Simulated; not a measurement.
Relaxed structures of C2H2OS, singlet (PBE0-D4/def2-TZVP; forces vanish, vibrations not checked; lower isomers may exist, and structures with a doubtful reference or unclear bonds are left out; Å). Basis: def2-TZVPP; cores frozen in the correlated methods.

Task: Rank them by CCSD(T) energy, lowest first, and give each one's height above the lowest. Links in brackets join atoms within 1.22 times the sum of their covalent radii (1.1 for two metals). (An estimate is asked for; the value comes from the calculation.)
A.
C₂H₂OS ([CH2][C][S][O])
```
6
angstrom
C 1.6612 -0.0157 0.0046
C 0.4179 -0.3791 0.1231
S -1.0288 -0.9836 0.3301
O -2.1503 -0.1011 -0.0245
H 2.2145 -0.1839 -0.9165
H 2.1866 0.4778 0.8189
```
B.
C₂H₂OS (C#CSO)
```
6
angstrom
C 1.6654 -0.0992 -0.3634
C 0.5806 -0.3517 0.1034
S -0.8712 -0.7506 0.8238
O -1.9787 0.0947 -0.0628
H 2.6184 0.1137 -0.7876
H -2.0145 0.9931 0.2866
```
C.
C₂H₂OS ([CH][C][SH][O])
```
6
angstrom
C 1.7295 -0.0861 -0.3647
C 0.6826 -0.3398 0.1707
S -0.8383 -0.4607 0.9808
O -1.9498 -0.2718 0.0399
H 2.6583 0.1133 -0.8477
H -0.6384 -1.8140 1.1537
```

Result: Computed: A (0.00 kcal/mol), B (0.78 kcal/mol), C (22.15 kcal/mol). Heights count from the lowest.

The T1 diagnostic stays at or below 0.022. The restricted Hartree–Fock reference is unstable towards an unrestricted one at one or more of these structures.

For scale, one of the runs: CCSD(T)/def2-TZVPP, 163 basis functions, launched by `dft run in.yaml --threads 2 --pin off --events-out ev --progress --plain --max-ram 4352MiB`. Time: 19 s of wall clock on 2 CPU threads of an AMD EPYC 7R13; the host was shared. Peak host memory: 1.3 GiB.
